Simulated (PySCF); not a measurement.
Gas-phase reaction: 2 vinylsilane ⇌ 2 SiH2 + C4H8 (1-butene)

Computed with PySCF and rigid-rotor harmonic-oscillator thermochemistry at 1 bar. S°(298 K) at PBE0/def2-TZVP differs from the NASA 1993 table for C4H8 (1-butene) (-15 J/mol/K); whether the harmonic model or the table's entry is off was not settled. † marks an energy on the PBE0/def2-TZVP geometry and frequencies; other levels use their own. 6-31G* has spherical d functions here. All species are closed-shell singlets. The harmonic model lacks anharmonicity and excited electronic states, which grow with temperature; levels with a mode under 35 cm⁻¹ are left out. Internal rotation in vinylsilane, C4H8 (1-butene) is treated as a harmonic vibration of one conformer, which makes the entropy rough.

ΔH° and ΔS° at 298 K: HF/6-31G* 316 kJ, 139 J/K; M06-2X/def2-TZVP† 342 kJ, 135 J/K; PBE0/def2-TZVP 354 kJ, 135 J/K; r2SCAN/def2-TZVP† 383 kJ, 135 J/K.

Problem. With the heat capacities included, give log10 K (1 bar) at 500, 800, 1000, 1400, 2000 K from HF/6-31G*, M06-2X/def2-TZVP†, PBE0/def2-TZVP, r2SCAN/def2-TZVP†.

Solution. 
```tsv
T (K)	HF/6-31G*	M06-2X/def2-TZVP†	PBE0/def2-TZVP	r2SCAN/def2-TZVP†
500	-25.8	-28.7	-29.9	-33.0
800	-13.5	-15.5	-16.2	-18.2
1000	-9.5	-11.1	-11.7	-13.3
1400	-5.0	-6.2	-6.7	-7.8
2000	-1.7	-2.7	-3.0	-3.8
```
